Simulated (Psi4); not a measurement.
Complex: CH4 (SMILES C) (first 5 atoms) with CH4 (SMILES C); geometry from B3LYP-D3(BJ)/def2-TZVP, rigid monomers moved along the line of their centres of mass till C1···C6 is 6.62 Å.
(charge 0, multiplicity 1):
```csv
atom,x (Å),y (Å),z (Å)
C,0.0422,-0.1121,0.0652
H,-0.0644,-1.0933,0.5255
H,0.0789,-0.2194,-1.0181
H,-0.8074,0.5108,0.3411
H,0.9616,0.3540,0.4163
C,-0.1097,0.2914,6.6706
H,-0.3260,1.2548,6.2113
H,-0.8610,-0.4335,6.3606
H,0.8744,-0.0486,6.3514
H,-0.1263,0.3923,7.7549
```

These are SAPT0/jun-cc-pV(D+d)Z (Psi4) values and carry that method's errors.

Question: Give the four SAPT terms and the total, and say what mostly holds the pair together.

Answer: electrostatics 0.00, exchange 0.00, induction 0.00, dispersion -0.01, total -0.01 kcal/mol; the largest attraction is dispersion.
